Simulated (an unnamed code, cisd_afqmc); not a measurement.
Barrier from PH2 (SMILES [PH2], doublet) + H2 (molecular hydrogen, SMILES [H][H]) to the saddle point below; geometries are wB97X-D3(BJ)/def2-SVP stationary points, and the saddle point found need not be the lowest.
```xyz
5

P     -0.0709     0.2161     0.0976
H      0.4842    -0.5900    -1.0039
H      0.7664    -0.4065     1.0683
H     -1.1459    -0.6940     0.3150
H      0.9592    -1.5504    -1.8431
```
Charge 0, spin multiplicity 2.

Total energies in hartree (unnamed code, AFQMC by cisd_afqmc). Open shells are spin-unrestricted; no spin-orbit coupling. Correlated methods leave the cores frozen. No relativity. AFQMC/CISD: phaseless, guided by CISD from CCSD amplitudes; bars are statistical, one sigma. Outlying blocks are dropped, and bars are widened where a walk drifts. Over all cases where full CI ran beside it in this data, AFQMC minus full CI had a median of +0.1 mEh and passed +0.4 mEh in a tenth of the cases. For partners of very few electrons the exact lower level stands in for a higher one.

| species | HF/cc-pV(T+d)Z | CCSD(T)/cc-pV(T+d)Z | HF/cc-pV(Q+d)Z | CCSD(T)/cc-pV(Q+d)Z | AFQMC/CISD/cc-pV(T+d)Z |
|---|---|---|---|---|---|
| 1: PH2 (SMILES [PH2], doublet) | -341.88859 | -342.05849 | -341.89205 | -342.07088 | -342.05925 ± 0.00007 |
| 2: H2 (molecular hydrogen, SMILES [H][H]) | -1.13255 | -1.17215 | -1.13303 | -1.17359 | -1.17215 |
| 3: H4P (complex or saddle point, doublet) | -342.97555 | -343.18963 | -342.97934 | -343.20459 | -343.19080 ± 0.00007 |

Q: Work out the barrier height (electronic, no zero-point energy) in kcal/mol: take Hartree-Fock from cc-pV(Q+d)Z, extrapolate the CCSD(T) correlation energy as X^-3 (X = 3, 4), and add AFQMC/CISD - CCSD(T) in cc-pV(T+d)Z. 1 hartree = 627.51 kcal/mol.

A: 
Species 1: correlation (64·(-0.17883) - 27·(-0.16990))/37 = -0.18535; step -0.00076; E1 = -341.89205 + (-0.18535) + (-0.00076) = -342.07816
Species 2: correlation (64·(-0.04056) - 27·(-0.03960))/37 = -0.04126; step +0.00000; E2 = -1.13303 + (-0.04126) + (+0.00000) = -1.17429
Species 3: correlation (64·(-0.22525) - 27·(-0.21408))/37 = -0.23340; step -0.00117; E3 = -342.97934 + (-0.23340) + (-0.00117) = -343.21391
-1·E1 -1·E2 +1·E3 = 0.03854 hartree = 24.2 ± 0.1 kcal/mol. The bar is the root of the summed squares.
